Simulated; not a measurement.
`N#CC1CC1`. Total charge 0; spin multiplicity 1.

```json
{"atom": "N1", "x (Å)": "-1.225", "y (Å)": "-1.714", "z (Å)": "-1.839"}
{"atom": "C2", "x (Å)": "-0.791", "y (Å)": "-0.817", "z (Å)": "-1.263"}
{"atom": "C3", "x (Å)": "-0.248", "y (Å)": "0.291", "z (Å)": "-0.538"}
{"atom": "C4", "x (Å)": "-0.292", "y (Å)": "0.271", "z (Å)": "0.970"}
{"atom": "C5", "x (Å)": "1.009", "y (Å)": "0.090", "z (Å)": "0.272"}
{"atom": "H6", "x (Å)": "-0.377", "y (Å)": "1.248", "z (Å)": "-1.029"}
{"atom": "H7", "x (Å)": "-0.494", "y (Å)": "1.215", "z (Å)": "1.459"}
{"atom": "H8", "x (Å)": "-0.747", "y (Å)": "-0.593", "z (Å)": "1.435"}
{"atom": "H9", "x (Å)": "1.447", "y (Å)": "-0.899", "z (Å)": "0.259"}
{"atom": "H10", "x (Å)": "1.718", "y (Å)": "0.907", "z (Å)": "0.273"}
```

(1) What are the harmonic wavenumbers in cm⁻¹ at PBE0-D4/def2-TZVP (finite differences of forces, unscaled)? (Best estimate.)

(2) Is this a minimum?

(3) Give the ideal-gas thermochemistry at 298.15 K and 1 bar (rigid rotor, harmonic oscillator; point group Cs, symmetry number 1).

(4) And at 400, 500, 600, 800 and 1000 K?

## Answers

(1) The calculation gave: 214, 217, 542, 563, 767, 820, 836, 929, 986, 1068, 1089, 1114, 1141, 1201, 1232, 1390, 1464, 1505, 2375, 3165, 3168, 3194, 3251, 3265.

(2) Yes, all 24 modes are real.

(3) Zero-point energy 212.3 kJ/mol; H(298) − E = 227.3 kJ/mol; entropy 292.0 J/(mol·K), of which translation 161.3, rotation 104.5, vibration 26.2; G(298) − E = 140.2 kJ/mol.

(4) 
```tsv
T (K)	H − E (kJ/mol)	S (J/mol/K)	G − E (kJ/mol)
400	236.2	317.8	109.1
500	247.1	341.9	76.1
600	259.7	364.8	40.8
800	288.7	406.3	-36.4
1000	321.5	442.9	-121.4
```

Wall-clock times of runs on this molecule (10 atoms): PBE0-D4/def2-TZVP relaxation, 11 s; PBE0-D4/def2-TZVP vibrational analysis, 76 s. They ran on 4 threads of Arm Neoverse V2. The hosts were shared, so the times are rough. The program was a development build.
